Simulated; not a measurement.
# AlF (charge -1): a test of scalar relativity

Computed with an electronic-structure code, Python API.

Run as a notebook:

In [1]:
```python
import dft as az
import numpy as np
```

In [2]:
```python
mol = (
    az.Crystal.molecule()
    .atom("Al", (0.0, 0.0, 0.0))
    .atom("F", (0.0, 0.0, 1.91))
)

model = mol.calculation().functional("pbe").charge(-1).spin("collinear", total=1).forces()
# a set contracted for a scalar-relativistic Hamiltonian goes with the relativistic run
sets = {"none": "cc-pVTZ", "scalar": "cc-pVTZ-DK"}
found = {kind: model.basis(gaussian=basis).pseudopotentials(relativity=kind).run(threads=1).report for kind, basis in sets.items()}
for kind, each in found.items():
    dipole = 4.803205 * np.linalg.norm(each["charge_distribution"]["dipole_moment_e_ang"])
    print(f"{kind:7s} E = {each['free_energy_ev']:.4f} eV  dipole {dipole:.3f} D  largest force component {np.abs(each['forces_ev_ang']).max():.4f} eV/A")
print(f"relativity lowers the total energy by {found['none']['free_energy_ev'] - found['scalar']['free_energy_ev']:.3f} eV")
```
```text
none    E = -9309.7964 eV  dipole 1.817 D  largest force component 1.5592 eV/A
scalar  E = -9324.2064 eV  dipole 1.805 D  largest force component 1.5512 eV/A
relativity lowers the total energy by 14.410 eV
```

Caveats:
- Total energies depend on the basis set; only differences at equal settings carry meaning.
- The geometry is a force-field or estimated start, not a minimum of this method. The basis set changes with the Hamiltonian (a set recontracted for scalar relativity), and most of the change in the total lies in the cores.
- The run takes the species as open-shell (spin multiplicity 2), which needn't be its ground state.
- An ion's dipole depends on the origin; the program takes it about the centre of nuclear charge.
- The spin state was assumed, and another may lie lower.
- Anions want diffuse functions, which this basis lacks.
- Run time: 5 s on 1 thread of Arm Neoverse V1, on a shared host, peak memory 0.17 GiB.
